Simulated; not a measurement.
Program: an electronic-structure code.

Input:

```yaml
crystal:
  periodic: [false, false, false]
  atoms:
    - { symbol: C, position_ang: [-0.291585, -0.519533, 0.906772] }
    - { symbol: C, position_ang: [1.025287, -0.122636, 0.333051] }
    - { symbol: "N", position_ang: [-0.132192, 0.115669, -0.22334] }
    - { symbol: H, position_ang: [-0.6015, 0.52649, -1.016473] }
basis:
  gaussian: { orbitals: def2-SVP }
hamiltonian:
  xc: hf
neb:
  order_check: false
  images: 5
  f_tol: 0.05
  max_iterations: 8
  spring: -5.0
  final_atoms:
    - { symbol: C, position_ang: [-0.10024174, 0.13421945, -0.25338277] }
    - { symbol: C, position_ang: [1.04774856, -0.18319725, 0.44488111] }
    - { symbol: "N", position_ang: [-0.22428951, -0.48304586, 0.84822154] }
    - { symbol: H, position_ang: [-0.72320731, 0.53201366, -1.03970988] }
  initial_path:
    images:
      - { positions_ang: [[-0.291585, -0.519533, 0.906772], [1.025287, -0.122636, 0.333051], [-0.132192, 0.115669, -0.22334], [-0.6015, 0.52649, -1.016473]] }
      - { positions_ang: [[-0.33979791, -0.4435473, 0.76419095], [1.03851522, -0.16663094, 0.41388095], [0.03273517, 0.16278256, -0.2901817], [-0.73144249, 0.44738568, -0.88788019]] }
      - { positions_ang: [[-0.38801081, -0.36756159, 0.62160989], [1.05174345, -0.21062589, 0.4947109], [0.19766234, 0.20989612, -0.3570234], [-0.86138498, 0.36828136, -0.75928739]] }
      - { positions_ang: [[-0.43622372, -0.29157589, 0.47902884], [1.06497167, -0.25462083, 0.57554085], [0.36258952, 0.25700968, -0.4238651], [-0.99132747, 0.28917703, -0.63069458]] }
      - { positions_ang: [[-0.32422973, -0.14964411, 0.23489163], [1.05923063, -0.23081297, 0.5319876], [0.16696317, 0.0103245, 0.00016378], [-0.90195408, 0.37012257, -0.76703302]] }
      - { positions_ang: [[-0.21223573, -0.00771233, -0.00924557], [1.0534896, -0.20700511, 0.48843435], [-0.02866317, -0.23636068, 0.42419266], [-0.81258069, 0.45106812, -0.90337145]] }
      - { positions_ang: [[-0.10024174, 0.13421945, -0.25338277], [1.04774856, -0.18319725, 0.44488111], [-0.22428951, -0.48304586, 0.84822154], [-0.72320731, 0.53201366, -1.03970988]] }
```

Command:

```bash
$ dft run input.yaml --threads 1 --pin off --max-ram 2048MiB --backend cpu --events-out ev --progress --plain --runs-dir out
```

Task: What happens when this is run?

Result: The input was rejected before any iteration.

```
Error: invalid value for `neb.spring`: must be finite and > 0; got -5 eV/Å²
```

The run behind this (4 atoms in its input) lasted 0.04 s of wall time on one thread of Arm Neoverse N1. The host was shared, so the time is rough. The program was a development build.
